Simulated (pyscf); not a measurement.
PySCF, gas phase, ωB97X-D3(BJ)/def2-SVP geometries.

Q: PBE/def2-TZVP puts the barrier of H₂N–B(NH₂)–SH + HCl → H₂N–B(NH₂)–Cl + H₂S (four-centre exchange; singlet surface; B–S, Cl–H broken, B–Cl, H–S formed) at 86.9 kJ/mol and the reaction energy at -37.0 kJ/mol, from the separated reactants. What do r²SCAN/def2-TZVP, PBE0-D3(BJ)/def2-TZVP, ωB97M-D3(BJ)/def2-TZVP give on the same structures?

A: r²SCAN: ΔE‡ = 92.4 kJ/mol, ΔE = -38.8 kJ/mol; PBE0-D3(BJ): ΔE‡ = 94.4 kJ/mol, ΔE = -36.5 kJ/mol; ωB97M-D3(BJ): ΔE‡ = 112.6 kJ/mol, ΔE = -39.4 kJ/mol. PBE's barrier lies under all of them, by 5.5 to 25.7 kJ/mol. The reaction energies differ far less: PBE's is slightly more negative than PBE0-D3(BJ)'s and less negative than those of r²SCAN and ωB97M-D3(BJ). On the reactant side the descent ends in a complex, 23.6 kJ/mol under the separated species and 133.8 kJ/mol under the saddle at ωB97X-D3(BJ)/def2-TZVP. The products may also form a dative adduct at H₂N–B(NH₂)–Cl; it and routes through it were not searched. One saddle was located; it need not be the lowest between these sides.
